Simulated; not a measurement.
## Antifluorite Na2Se

All values below come from r²SCAN (PAW).

Numerical settings: plane-wave cutoff 560 eV, 8×8×8 k mesh, Fermi–Dirac smearing 0.01 eV, scalar-relativistic PAW data made under PBE.

Cell (measured lattice):

```xyz
3
Lattice="0.0000 3.4116 3.4116 3.4116 0.0000 3.4116 3.4116 3.4116 0.0000" Properties=species:S:1:pos:R:3 pbc="T T T"
Na     1.7058     1.7058     1.7058
Na     5.1174     5.1174     5.1174
Se     0.0000     0.0000     0.0000
```

For antifluorite Na2Se, the band gap is 2.61 eV (direct).

Note: cell and atoms aren't relaxed at this level (pressure -0.5 GPa).

Spin–orbit coupling is not included.

Static lattice: no zero-point or thermal effects.

The program is a first-principles code.
